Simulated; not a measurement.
Ideal-gas functions of CH$_{4}$S$_{3}$ (`CSSS`) at 400 K and 1 bar, from a frequency run at PBE0-D4/def2-TZVP.

Molar mass 112.24 g/mol, point group C1 (symmetry number 1), electronic degeneracy 1, moments of inertia 74.506, 258.3, 288.303 u Å². Harmonic wavenumbers (cm⁻¹, unscaled): 87, 159, 209, 253, 345, 490, 513, 722, 868, 968, 970, 1336, 1449, 1468, 2669, 3057, 3149, 3164.

Use S(trans) = R[1.5 ln M + 2.5 ln T − 1.1517]; rotational temperatures θ = 24.2544 K / I; S(rot) = R[ln(√π/σ · √(T³/θAθBθC)) + 1.5]; for each mode x = 1.438777 ν̃/T, S = R[x/(eˣ − 1) − ln(1 − e⁻ˣ)] and H = RT x/(eˣ − 1); 1 cm⁻¹ = 0.0119627 kJ/mol; R = 8.31446 J/(mol·K).

Problem. By hand: the entropy, in J/(mol·K).

Solution. Translation 173.8. Rotation: θ = 0.3255, 0.0939, 0.0841 K, giving 116.7. Vibration, mode by mode: 18.01, 13.07, 10.88, 9.38, 7.03, 4.60, 4.31, 2.38, 1.57, 1.18, 1.17, 0.40, 0.28, 0.27, 0.01, 0.00, 0.00, 0.00, in all 74.5. Electronic 0.0. Sum 365.0 J/(mol·K).

Problem. By hand: H − E and G − E in kJ/mol, counted from the electronic energy.

Solution. Zero-point energy ½ × 21876 × 0.0119627 = 130.8; thermal vibration 15.8; translation, rotation and pV give 4 RT = 13.3. H − E = 159.9 kJ/mol, and G − E = 159.9 − 400 × 365.0/1000 = 13.9 kJ/mol.

Vibration gives 20 % of the entropy, 18.0 J/(mol·K) of it from the mode under 150 cm⁻¹: soft modes count most, and the harmonic formula is weakest for them. The sum counts one conformer and one mirror image; others add a mixing term.

Wall-clock times of runs on this molecule (8 atoms): PBE0-D4/def2-TZVP relaxation, 34 s; PBE0-D4/def2-TZVP vibrational analysis, 2.3 min. They ran on 2 threads of Arm Neoverse V1. The hosts were shared with other jobs. The program was a development build.
